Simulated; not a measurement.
## CsY2: from a trial structure to a relaxed crystal

Level of theory: DFT PBE, scalar-relativistic, plane waves, PAW. Cutoff 420 eV, Γ-centred k mesh, Gaussian smearing, no spin polarisation in the final step.

CsY2 was placed on the cubic Laves (C15) structure type (Fd-3m, No. 227), with Cs in place of Mg, Y in place of Cu, at a guessed volume.

```yaml
crystal:
  lattice:
    - [0.00000, 4.63770, 4.63770]
    - [4.63770, 0.00000, 4.63770]
    - [4.63770, 4.63770, 0.00000]
  atoms:
    - { symbol: Cs, position: [0.00000, 0.00000, 0.00000] }
    - { symbol: Cs, position: [0.25000, 0.25000, 0.25000] }
    - { symbol: Y, position: [0.62500, 0.62500, 0.62500] }
    - { symbol: Y, position: [0.12500, 0.62500, 0.62500] }
    - { symbol: Y, position: [0.62500, 0.62500, 0.12500] }
    - { symbol: Y, position: [0.62500, 0.12500, 0.62500] }
```

Cell and atoms relax at zero pressure; the relaxation can't lower the symmetry of the start. After a coarse first stage the cell is made exact in the group found at 0.06 Å.

Energies over the elements count from the elements' standard structures at the same level, with no empirical corrections.

**Question.** Which crystal results?

**Answer.** It keeps Fd-3m (No. 227). The result has the cubic Laves (C15) structure. Conventional cell: a = 10.406 Å. Around Cs lie 12 Y at 4.31 Å and 4 Cs at 4.51 Å; around Y lie 6 Y at 3.68 Å and 6 Cs at 4.31 Å.

```xyz
6
Lattice="0.0000 5.2028 5.2028 5.2028 0.0000 5.2028 5.2028 5.2028 0.0000" Properties=species:S:1:pos:R:3 pbc="T T T"
Cs    0.0000    0.0000    0.0000
Cs    2.6014    2.6014    2.6014
Y     6.5035    6.5035    6.5035
Y     6.5035    3.9021    3.9021
Y     3.9021    3.9021    6.5035
Y     3.9021    6.5035    3.9021
```

**Question.** What are its volume, energy, density and gap?

**Answer.** The volume per atom is 46.94 Å³. The density is 3.66 g/cm³ and the energy over the elements is 0.71 eV/atom. The gap on the 6×6×6 mesh is 0 eV (a metal).

The final run used a 6×6×6 mesh on its 6-atom cell and 0.10 eV smearing. For metals, differences of a few meV/atom aren't resolved. A structure relaxed within its symmetry needn't be a true minimum.

Cost: 3 runs of about 0.75 core-minutes in all, on AMD EPYC 7B13 (Zen 3) (shared hosts).